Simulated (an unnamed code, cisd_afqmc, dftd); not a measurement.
System: HF, charge 0, singlet. HF (SMILES F).
B3LYP-D3(BJ)/def2-TZVP minimum from the unnamed code:
```
F
H 1 0.9245
```

Property: enthalpy of formation at 298 K (by atomisation, with harmonic B3LYP-D3(BJ) thermal terms and the atoms' measured values of the G2/97 table; no spin-orbit terms), in kcal/mol. UHF or UKS for unpaired electrons; spin-orbit terms are left out. Correlated methods leave the cores frozen. Rows without X2C or -DK are non-relativistic. The Monte Carlo rows (phaseless AFQMC, CISD trial, step 0.005/hartree) carry one-sigma bars that omit the constraint's bias. Outlying blocks are dropped, and bars are widened where a walk drifts. Over all cases where full CI ran beside it in this data, AFQMC minus full CI had a median of +0.1 mEh and passed +0.4 mEh in a tenth of the cases. CBS(X,Y): correlation extrapolated as X^-3, Hartree-Fock from the larger set (Q,5: extrapolated as (X+1)exp(-9√X)). A bracket is a step between two methods taken in the basis named. The functionals are non-relativistic, so their misses hold any scalar relativity. Double hybrids freeze cores in their MP2 part. '+ core + X2C': CCSD(T) terms for core correlation (cc-pwCVTZ) and scalar relativity (cc-pVTZ-DK). Full CI freezes restricted core orbitals, also for open shells; the composite that ends in it estimates full CI at the basis-set limit. Where a partner has so few electrons that a lower coupled-cluster level is exact, that level stands in.

Measured: -65.2 kcal/mol, -272.7 kJ/mol (Active Thermochemical Tables 1.112 (ions: stationary electron), as tabulated in the package chemicals); atomic spin-orbit terms, which the calculations lack, would raise the computed values.

| level | program | enthalpy of formation at 298 K (kcal/mol) | error against that value |
|---|---|---|---|
| HF/cc-pVTZ | unnamed code | -19.6 | 45.6 |
| HF/CBS(cc-pVQZ,cc-pV5Z) | unnamed code | -20.7 | 44.5 |
| r2SCAN/def2-TZVPD | unnamed code | -61.4 | 3.8 |
| B3LYP-D3(BJ)/def2-TZVPD | unnamed code + dftd3 | -62.5 | 2.7 |
| PBE0-D3(BJ)/def2-TZVPD | unnamed code + dftd3 | -60.1 | 5.1 |
| B2PLYP/def2-TZVPD | unnamed code | -62.0 | 3.2 |
| MP2/cc-pVTZ | unnamed code | -65.0 | 0.2 |
| MP2/cc-pV5Z | unnamed code | -69.6 | -4.4 |
| CCSD/cc-pVQZ | unnamed code | -61.9 | 3.3 |
| CCSD/cc-pV5Z | unnamed code | -62.8 | 2.4 |
| CCSD(T)/cc-pVDZ | unnamed code | -50.4 | 14.8 |
| CCSDT(Q)/cc-pVDZ | unnamed code | -50.6 | 14.6 |
| CCSDT(Q)/cc-pVQZ | unnamed code | -63.9 | 1.3 |
| CCSDTQ/cc-pVDZ | unnamed code | -50.6 | 14.6 |
| FCI/cc-pVDZ | unnamed code | -50.6 | 14.6 |
| CCSD(T)/CBS(cc-pVQZ,cc-pV5Z) + [AFQMC/CISD - CCSD(T)]/cc-pVQZ + core + X2C | unnamed code + cisd_afqmc | -65.8 ± 0.2 | -0.6 |
| CCSD(T)/CBS(cc-pVQZ,cc-pV5Z) + [CCSDT(Q) - CCSD(T)]/cc-pVQZ + [FCI - CCSDT(Q)]/cc-pVDZ + core + X2C | unnamed code | -65.8 | -0.6 |
| CCSD(T)/CBS(cc-pVQZ,cc-pV5Z) + [CCSDT(Q) - CCSD(T)]/cc-pV5Z + [FCI - CCSDT(Q)]/cc-pVDZ + core + X2C | unnamed code | -65.7 | -0.5 |
